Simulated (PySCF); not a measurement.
Methylisothiocyanate, C₂H₃NS.
Numbering: `[CH3:1][N:2]=[C:3]=[S:4]` (hydrogens: H5, H6, H7 on C1)

The same species was optimised twice, with GFN2-xTB and with PBE0-D3(BJ)/def2-SVP (PySCF), and the same property calculations (PySCF, gas phase) were run on both structures.

```csv
coordinate,GFN2-xTB,PBE0-D3(BJ)/def2-SVP,change
C3=S4 (Å),1.557,1.587,+0.030
C1–H6 (Å),1.091,1.102,+0.011
C1–H5 (Å),1.093,1.102,+0.009
C1–H7 (Å),1.093,1.102,+0.009
N2=C3 (Å),1.189,1.181,-0.008
C1–N2 (Å),1.405,1.398,-0.007
C1–N2–C3 (°),150.6,179.3,+28.7
N2–C3–S4 (°),170.0,179.9,+9.9
N2–C1–H6 (°),107.8,110.8,+3.0
H5–C1–H7 (°),109.4,108.2,-1.2
H5–C1–H6 (°),109.2,108.1,-1.1
H6–C1–H7 (°),109.1,108.1,-1.0
N2–C1–H7 (°),110.6,110.8,+0.2
N2–C1–H5 (°),110.7,110.8,+0.1
```

Rotational constants: A = 110111, B = 2556, C = 2538 MHz (GFN2-xTB) against A = 157335, B = 2433, C = 2433 MHz (PBE0-D3(BJ)/def2-SVP). Point groups within 0.08 Å: Cs and C3v.

On the GFN2-xTB structure: HOMO (eV) -7.09 [PBE0/pcSseg-1]; LUMO (eV) -0.35 [PBE0/pcSseg-1]; dipole (D) 3.43 [PBE0/pcSseg-1]; GIAO shielding of C1 (ppm) 156.8 [PBE0/pcSseg-1]; GIAO shielding of N2 (ppm) 168.7 [PBE0/pcSseg-1]; GIAO shielding of C3 (ppm) 44.5 [PBE0/pcSseg-1]; GIAO shielding of S4 (ppm) 738.8 [PBE0/pcSseg-1].

What do these properties become on the PBE0-D3(BJ)/def2-SVP structure?

```json
{"property": "HOMO (eV)", "level": "PBE0/pcSseg-1", "on GFN2-xTB": "-7.09", "on PBE0-D3(BJ)/def2-SVP": "-7.00", "change": "+0.09"}
{"property": "LUMO (eV)", "level": "PBE0/pcSseg-1", "on GFN2-xTB": "-0.35", "on PBE0-D3(BJ)/def2-SVP": "0.30", "change": "+0.65"}
{"property": "dipole (D)", "level": "PBE0/pcSseg-1", "on GFN2-xTB": "3.43", "on PBE0-D3(BJ)/def2-SVP": "4.11", "change": "+0.68"}
{"property": "energy, GFN2-xTB geometry as zero (kcal/mol)", "level": "PBE0/pcSseg-1", "on GFN2-xTB": "0.0", "on PBE0-D3(BJ)/def2-SVP": "-1.2", "change": "-1.2"}
{"property": "GIAO shielding of C1 (ppm)", "level": "PBE0/pcSseg-1", "on GFN2-xTB": "156.8", "on PBE0-D3(BJ)/def2-SVP": "157.4", "change": "+0.6"}
{"property": "GIAO shielding of N2 (ppm)", "level": "PBE0/pcSseg-1", "on GFN2-xTB": "168.7", "on PBE0-D3(BJ)/def2-SVP": "171.9", "change": "+3.2"}
{"property": "GIAO shielding of C3 (ppm)", "level": "PBE0/pcSseg-1", "on GFN2-xTB": "44.5", "on PBE0-D3(BJ)/def2-SVP": "54.1", "change": "+9.6"}
{"property": "GIAO shielding of S4 (ppm)", "level": "PBE0/pcSseg-1", "on GFN2-xTB": "738.8", "on PBE0-D3(BJ)/def2-SVP": "755.1", "change": "+16.3"}
```

The heavy atoms differ by 0.153 Å rms after alignment. Among all bonds C3=S4 changes most (+0.030 Å). Changes are differences of the printed values. Neither structure is proved a minimum here.

Wall times with 7 atoms in the input: PBE0/pcSseg-1 NMR shielding (2 runs), 5.5 to 12 s each; PBE0-D3(BJ)/def2-SVP geometry optimisation, 22 s. They ran on one thread of Intel Xeon Platinum 8375C (where recorded). The times give a sense of scale, and aren't a controlled comparison. Some hosts were shared, so the times are rough.
